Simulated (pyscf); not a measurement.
**Multi-bond step: H₃Sn–SnH₃ (SMILES [SnH3][SnH3]) → :HSn–SnH₃ (SMILES [SnH][SnH3]) [singlet] + H₂ (SMILES [H][H])**

Gas phase, singlet surface, charge 0. Bonds broken: Sn1–H3, Sn1–H5, Sn2–H6. Bonds formed: Sn2–H5, H3–H6. Optimised with ωB97X-D3(BJ)/def2-SVP in PySCF.

Transition state (Å):

```xyz
8

Sn     1.4937    -0.3429     0.3087
Sn    -0.8503     1.0978    -0.1332
H      1.4122     1.7071     0.5719
H      1.7388    -1.8548    -0.5101
H      1.2317    -0.8340     1.9550
H      0.5589     2.2099     0.7834
H     -2.5107     1.2360     0.3564
H     -0.7846     2.0290    -1.5864
```

One imaginary mode, 1239i cm⁻¹; descent along it reached the reactant on one side. On the other it gave H₂ and Sn₂H₄, but that end was not relaxed to a minimum: H5 still bridges the two tin atoms there, and is counted as bonded to the nearer one, Sn2. The reaction energies below are for :HSn–SnH₃ and H₂ optimised separately.

```
bond    change  reactant side (Å)  saddle  product side
------  ------  -----------------  ------  ------------
Sn1–H3  breaks              1.709   2.068           5.2
Sn1–H5  breaks              1.709   1.738         2.174
Sn2–H6  breaks              1.709   2.016           3.2
Sn2–H5   forms                3.7     3.5         1.906
H3–H6    forms                4.2   1.013         0.761
```

Electronic energies relative to the reactant's lowest minimum found (kJ/mol):

```tsv
level	barrier	reaction energy	reverse barrier
ωB97X-D3(BJ)/def2-TZVP	258.8	+101.1	157.7
PBE/def2-TZVP	188.0	+78.8	109.2
r²SCAN/def2-TZVP	211.6	+93.8	117.7
B3LYP-D3(BJ)/def2-TZVP	212.8	+74.5	138.3
PBE0-D3(BJ)/def2-TZVP	220.9	+96.4	124.5
M06-2X/def2-TZVP	230.5	+80.3	150.2
ωB97M-D3(BJ)/def2-TZVP	247.8	+91.2	156.5
HF/def2-TZVP	310.2	+91.9	218.3
```

With ωB97M-D3(BJ)/def2-TZVP energies and thermal terms (ideal gas, 1 atm, RRHO with modes under 100 cm⁻¹ raised to 100, one conformer, R ln 2 for chiral ones without a mode under 150 cm⁻¹), in kJ/mol:

| T (K) | ΔH‡ | ΔG‡ | ΔH | ΔG |
|---|---|---|---|---|
| 298 | 233.0 | 228.0 | +83.7 | +42.6 |
| 600 | 232.5 | 223.3 | +85.4 | +0.1 |
| 900 | 232.0 | 218.8 | +84.0 | -42.4 |
| 1200 | 231.0 | 214.6 | +81.1 | -84.1 |

This saddle turned up in a search for another step; its sides and bond changes are read from the two ends of the descent. This is the saddle that the search found; another between the same sides may lie lower. Elements past Kr carry the def2 core potentials, without spin-orbit coupling.
